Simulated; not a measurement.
## Tetragonal perovskite BaTiO3 (room-temperature form, which distorts further on cooling): band gap by level of theory

No measured gap is used here. Gaps without a mark can be indirect too.

```json
[
 {"level (code)": "LDA+SOC", "value (eV)": "1.78 (indirect)", "cell (Å³/atom)": "12.87"},
 {"level (code)": "BLYP", "value (eV)": "1.89", "cell (Å³/atom)": "12.87"},
 {"level (code)": "PBEsol+SOC", "value (eV)": "(withheld)", "cell (Å³/atom)": "12.87"},
 {"level (code)": "RPBE", "value (eV)": "1.90", "cell (Å³/atom)": "12.87"},
 {"level (code)": "PBE-D3(BJ)", "value (eV)": "1.87", "cell (Å³/atom)": "12.93"},
 {"level (code)": "PBE-D4", "value (eV)": "1.87", "cell (Å³/atom)": "13.01"},
 {"level (code)": "r²SCAN+SOC", "value (eV)": "(withheld)", "cell (Å³/atom)": "12.87"},
 {"level (code)": "B3LYP (VWN-RPA form)", "value (eV)": "(withheld)", "cell (Å³/atom)": "13.61"},
 {"level (code)": "HSE06+SOC", "value (eV)": "3.29 (indirect)", "cell (Å³/atom)": "12.87"},
 {"level (code)": "PBE0", "value (eV)": "4.04", "cell (Å³/atom)": "12.87"},
 {"level (code)": "r²SCAN0", "value (eV)": "4.34", "cell (Å³/atom)": "12.87"},
 {"level (code)": "Hartree–Fock", "value (eV)": "12.14", "cell (Å³/atom)": "12.87"}
]
```

Problem. Fill in the missing entries.

Solution. 
- PBEsol+SOC, value (eV): 1.82 (indirect)
- r²SCAN+SOC, value (eV): 2.22 (indirect)
- B3LYP (VWN-RPA form), value (eV): 3.65 (indirect)

Computed values are for a static lattice. Spin–orbit coupling is included only where a level's name says +SOC; with heavier elements it mostly lowers gaps and can invert bands.  PBE-D3(BJ), PBE-D4: the gap is read on the k mesh or supercell of the run alone and can be too large. PBE-D3(BJ), PBE-D4, B3LYP (VWN-RPA form): the relaxation could not lower the start's symmetry, so the cell can be a saddle point above a distorted one. Values are at the measured room-temperature cell (atoms relaxed with PBEsol) unless another cell is named; PBEsol+SOC at the measured cell (atoms relaxed with PBEsol); PBE-D3(BJ) at the level's own equilibrium cell; PBE-D4 at the level's own equilibrium cell; r²SCAN+SOC at the measured cell (atoms relaxed with PBEsol); B3LYP (VWN-RPA form) at the level's own relaxed cell, which is far more elongated (a = 3.96 Å, c = 4.34 Å) than the measured one (3.99 and 4.03 Å), so its gap differs from the other hybrids' partly through the cell. Cutoffs and k meshes differ between the levels. The program's density-functional and Hartree–Fock values are scalar-relativistic unless marked +SOC, with PAW data made under PBE.
